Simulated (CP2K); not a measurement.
# CH6BN (SMILES CBN) at AM1

What is the energy difference between two shapes of CH6BN at AM1? 

Program for the calculation: CP2K 2026.2.

2 further runs of the same task are left out: 2 set aside as unsound or not needed.

## 1. Starting point

CH6BN: 9 atoms, total charge 0, spin state singlet. SMILES: `CBN`. The coordinates come from a PBE0-D4/def2-TZVP relaxation.

Bond lengths: C1–B2 1.568 Å, B2–N3 1.392 Å, C1–H4 1.096 Å, C1–H5 1.095 Å, C1–H6 1.094 Å, B2–H7 1.202 Å, N3–H8 1.005 Å, N3–H9 1.007 Å. Some angles: C1–B2–N3 122.0°, C1–B2–H7 121.0°, N3–B2–H7 117.0°, B2–C1–H4 110.3°, B2–C1–H5 110.4°, B2–C1–H6 114.3°, B2–N3–H8 123.2°, B2–N3–H9 123.1°, H4–C1–H5 105.5°, H4–C1–H6 108.0°.

## 2. Energy and forces at AM1

molecule.xyz

```xyz
9

C     -0.665300     0.757700    -0.590300
B      0.459400    -0.282900    -0.256200
N      0.592800    -0.842800     1.010700
H     -1.291900     0.390800    -1.410600
H     -0.224600     1.692200    -0.954300
H     -1.319900     0.998900     0.252300
H      1.248800    -0.632800    -1.092800
H      1.306200    -1.511000     1.244900
H     -0.016800    -0.616400     1.779200
```

mol.inp

```
&GLOBAL
   PROJECT_NAME mol
   RUN_TYPE ENERGY_FORCE
   PRINT_LEVEL MEDIUM
&END GLOBAL

&FORCE_EVAL
   METHOD QS
   &DFT
      CHARGE 0
      MULTIPLICITY 1
      &QS
         METHOD AM1
         EPS_DEFAULT 1.0E-10
         &SE
            &COULOMB
               CUTOFF [angstrom] 50
               RC_RANGE [angstrom] 0
            &END COULOMB
            &EXCHANGE
               CUTOFF [angstrom] 50
               RC_RANGE [angstrom] 0
            &END EXCHANGE
         &END SE
      &END QS
      &POISSON
         PERIODIC NONE
         POISSON_SOLVER ANALYTIC
      &END POISSON
      &SCF
         SCF_GUESS ATOMIC
         EPS_SCF 1.0E-06
         MAX_SCF 80
         &DIAGONALIZATION
            ALGORITHM STANDARD
         &END DIAGONALIZATION
         &MIXING
            METHOD DIRECT_P_MIXING
            ALPHA 0.4
         &END MIXING
      &END SCF
      &PRINT
         &MOMENTS
            PERIODIC F
            REFERENCE COM
            MAX_MOMENT 1
         &END MOMENTS
         &MO ON
            ENERGIES T
            OCCUPATION_NUMBERS T
            NDIGITS 6
            &EACH
               QS_SCF 0
            &END EACH
            ADD_LAST NUMERIC
         &END MO
         &HIRSHFELD OFF
         &END HIRSHFELD
      &END PRINT
   &END DFT
   &SUBSYS
      &CELL
         ABC [angstrom] 18.6 19.2 19.2
         PERIODIC NONE
      &END CELL
      &TOPOLOGY
         COORD_FILE_NAME molecule.xyz
         COORD_FILE_FORMAT XYZ
         &CENTER_COORDINATES
         &END CENTER_COORDINATES
      &END TOPOLOGY
   &END SUBSYS
   &PRINT
      &FORCES ON
      &END FORCES
   &END PRINT
&END FORCE_EVAL
```

The run is started by

```console
OMP_NUM_THREADS=1 cp2k.psmp mol.inp > mol.out
```

Standard output:

```text
CP2K| version string:                                       CP2K version 2026.2
[...]
 GLOBAL| Method name                                                        CP2K
[...]
 GLOBAL| Run type                                                   ENERGY_FORCE
[...]
                             - Atoms:                                          9
[...]
                             - Spherical basis functions:                     18
[...]
 Number of electrons:                                                         18
[...]
     1 P_Mix/Diag. 0.40E+00    0.0     0.72196428       -12.3288960196 -1.23E+01
[...]
    15 DIIS/Diag.  0.52E-07    0.0     0.00000011       -17.9612724793 -3.17E-12
  *** SCF run converged in    15 steps ***
  Core-core repulsion energy [eV]:                            884.83235687156480
  Core Hamiltonian energy [eV]:                              -754.13214114056552
  Two-electron integral energy [eV]:                        -1238.90259143518438
  Electronic energy [eV]:                                   -1373.58343685815771
  Total energy [eV]:                                         -488.75107998659291
  Atomic reference energy [eV]:                               487.07064533664447
  Heat of formation [kcal/mol]:                               -38.75174669381001
[...]
 SE_DIPOLE| Moment [Debye]          0.01493645       0.42716637      -1.23123917
 SE_DIPOLE| Derivative [a.u.]       0.00000000       0.00000000       0.00000000
 ENERGY| Total FORCE_EVAL ( QS ) energy [hartree]            -17.961272479305926
 FORCES| Atomic forces [hartree/bohr]
 FORCES|   Atom     x               y               z               |f|
 FORCES|      1  1.14221014E-02 -9.98246674E-03  1.51508875E-03   1.52449840E-02
 FORCES|      2 -6.03676556E-03 -9.34487719E-03  4.02113488E-02   4.17219587E-02
 FORCES|      3 -3.96056653E-03  9.46965896E-03 -1.75072143E-02   2.02944101E-02
 FORCES|      4 -3.97397478E-03 -1.20021671E-02 -8.18473348E-03   1.50610210E-02
 FORCES|      5  1.26149823E-02  8.19470454E-03 -1.08792319E-03   1.50822590E-02
 FORCES|      6 -4.26580241E-03 -9.92491795E-04  1.28587389E-02   1.35841553E-02
 FORCES|      7 -3.30553610E-03  2.36027007E-03  1.00296276E-03   4.18370387E-03
 FORCES|      8 -1.20297247E-02  1.35649681E-02 -1.04122745E-02   2.09078477E-02
 FORCES|      9  9.53528647E-03 -1.26759882E-03 -1.83959937E-02   2.07591204E-02
 FORCES| Sum    -4.57966998E-16 -1.73472348E-16 -2.77555756E-17
 FORCES| Total atomic force                                       4.90506675E-16
[...]
```

It took 0.86 s on 1 thread of Intel Xeon 6975P-C (Granite Rapids), shared host; peak memory 0.18 GiB.

## 3. The distorted shape

molecule.xyz

```xyz
9

C     -0.606216     0.630256    -0.661018
B      0.368651    -0.239752    -0.344748
N      0.513548    -0.887007     0.917464
H     -1.266871     0.393236    -1.389035
H     -0.213235     1.670747    -0.999136
H     -1.342686     1.019951     0.274663
H      1.222332    -0.752700    -1.147286
H      1.427112    -1.326618     1.306266
H     -0.037072    -0.571816     1.976188
```

molecule.inp

```
&GLOBAL
    PROJECT_NAME molecule
    RUN_TYPE ENERGY_FORCE
    PRINT_LEVEL MEDIUM
&END GLOBAL
&FORCE_EVAL
    METHOD QUICKSTEP
    &DFT
        &QS
            METHOD AM1
            EPS_DEFAULT 1.0E-10
            &SE
                &COULOMB
                    CUTOFF [angstrom] 50
                    RC_RANGE [angstrom] 0
                &END COULOMB
                &EXCHANGE
                    CUTOFF [angstrom] 50
                    RC_RANGE [angstrom] 0
                &END EXCHANGE
            &END SE
        &END QS
        &POISSON
            PERIODIC NONE
            POISSON_SOLVER ANALYTIC
        &END POISSON
        ! self-consistent field
        &SCF
            SCF_GUESS ATOMIC
            EPS_SCF 1.0E-06
            MAX_SCF 80
            &DIAGONALIZATION
                ALGORITHM STANDARD
            &END DIAGONALIZATION
            &MIXING
                METHOD DIRECT_P_MIXING
                ALPHA 0.4
            &END MIXING
        &END SCF
        ! extra output
        &PRINT
            &MOMENTS
                PERIODIC F
                REFERENCE COM
                MAX_MOMENT 1
            &END MOMENTS
            &MO ON
                ENERGIES T
                OCCUPATION_NUMBERS T
                NDIGITS 6
                &EACH
                    QS_SCF 0
                &END EACH
                ADD_LAST NUMERIC
            &END MO
            &HIRSHFELD OFF
            &END HIRSHFELD
        &END PRINT
    &END DFT
    &SUBSYS
        &CELL
            ABC 18.8 19 19.4
            PERIODIC NONE
        &END CELL
        &TOPOLOGY
            COORD_FILE_NAME molecule.xyz
            COORD_FILE_FORMAT XYZ
            &CENTER_COORDINATES
            &END CENTER_COORDINATES
        &END TOPOLOGY
    &END SUBSYS
    &PRINT
        &FORCES ON
        &END FORCES
    &END PRINT
&END FORCE_EVAL
```

The run is started by

```console
OMP_NUM_THREADS=1 cp2k.psmp molecule.inp > molecule.out
```

Standard output:

```text
CP2K| version string:                                       CP2K version 2026.2
[...]
 GLOBAL| Method name                                                        CP2K
[...]
 GLOBAL| Run type                                                   ENERGY_FORCE
[...]
                             - Atoms:                                          9
[...]
                             - Spherical basis functions:                     18
[...]
 Number of electrons:                                                         18
[...]
     1 P_Mix/Diag. 0.40E+00    0.0     0.74348119       -12.4047508293 -1.24E+01
[...]
    16 DIIS/Diag.  0.19E-06    0.0     0.00000024       -17.8470742282 -3.42E-12
  *** SCF run converged in    16 steps ***
  Core-core repulsion energy [eV]:                            884.00663092881678
  Core Hamiltonian energy [eV]:                              -750.01161880185668
  Two-electron integral energy [eV]:                        -1239.27719933641833
  Electronic energy [eV]:                                   -1369.65021847006574
  Total energy [eV]:                                         -485.64358754124908
  Atomic reference energy [eV]:                               487.07064533664447
  Heat of formation [kcal/mol]:                                32.90873715695309
[...]
 SE_DIPOLE| Moment [Debye]          0.00788857      -0.97244090      -1.12212478
 SE_DIPOLE| Derivative [a.u.]       0.00000000       0.00000000       0.00000000
 ENERGY| Total FORCE_EVAL ( QS ) energy [hartree]            -17.847074228245955
 FORCES| Atomic forces [hartree/bohr]
 FORCES|   Atom     x               y               z               |f|
 FORCES|      1 -1.54554546E-01  2.26667201E-01  3.02661139E-02   2.76009357E-01
 FORCES|      2  1.96956665E-01 -1.98209442E-01  9.17124376E-02   2.94091962E-01
 FORCES|      3  8.06174636E-03  1.93294742E-02  9.09823731E-02   9.33617296E-02
 FORCES|      4 -4.87023590E-02 -3.22452694E-02 -5.93622872E-02   8.32799995E-02
 FORCES|      5  5.61083707E-03 -2.13829944E-02  6.46562985E-03   2.30329831E-02
 FORCES|      6  3.55436660E-02 -2.47285057E-02 -3.56104674E-02   5.60620779E-02
 FORCES|      7 -2.92568889E-02  2.30561025E-02  2.28494514E-02   4.36995062E-02
 FORCES|      8 -5.43481013E-02  2.70358368E-02 -4.15033682E-02   7.35335445E-02
 FORCES|      9  4.06889800E-02 -1.95224026E-02 -1.05799883E-01   1.15023183E-01
 FORCES| Sum    -7.63278329E-17  1.80411242E-16 -3.33066907E-16
 FORCES| Total atomic force                                       3.86403570E-16
[...]
```

It took 0.86 s on 1 thread of Intel Xeon 6975P-C (Granite Rapids), shared host; peak memory 0.18 GiB.

## 4. Results

Level: AM1.

```
                                                  quantity           value
                                 first shape: total energy    -17.96127 Eh
                                first shape: dipole moment          1.30 D
                                  first shape: HOMO energy       -10.78 eV
    first shape: heat of formation at this unrelaxed shape  -38.8 kcal/mol
                     first shape: largest force on an atom      2.145 eV/Å
                             distorted shape: total energy    -17.84707 Eh
                            distorted shape: dipole moment          1.48 D
                              distorted shape: HOMO energy       -10.20 eV
distorted shape: heat of formation at this unrelaxed shape   32.9 kcal/mol
                 distorted shape: largest force on an atom     15.123 eV/Å
                    energy change with the atoms displaced        3.107 eV
```

What this shows: With the atoms displaced the energy rises by 3.11 eV (300 kJ/mol). The first shape isn't relaxed at this level, so the change isn't measured from a minimum. The largest force (first shape) is 2.15 eV/Å: the shape isn't a stationary point for this species at this level.
